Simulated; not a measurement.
Input file:

```yaml
crystal:
  periodic: [false, false, false]
  atoms:
    - {symbol: B, position_ang: [0.000000, -1.455407, 0.585347]}
    - {symbol: Si, position_ang: [0.000000, 0.259390, 1.523825]}
    - {symbol: Ge, position_ang: [0.000000, 0.110375, -0.718019]}
    - {symbol: H, position_ang: [0.000000, 0.428237, 3.007464]}
basis:
  gaussian: {orbitals: cc-pVDZ}
magnetization: {spin_polarized: true, initial_magnetization: 3}
correlation: {method: bccd_t, electrons: outside_noble_gas}
```

```sh
$ dft run in.yaml --threads 1 --pin off --events-out ev --progress --plain --max-ram 2393MiB
```

Problem. One thing in this input was set wrong on purpose, beside settings that are merely unusual. What is the gravest fault, and what does the program do?

Solution. Multiplicity of wrong parity. How the run ends: refused.
```
Error: a molecule whose nuclei and cores have a total charge of 52 cannot have a net charge of 0 together with 3 unpaired electrons
```

Run time: the BCCD(T)/cc-pVDZ run behind this (4 atoms in its input) lasted 0.03 s of wall time on one thread of Intel Xeon Platinum 8488C. The host was shared with other jobs. The program was a development build.
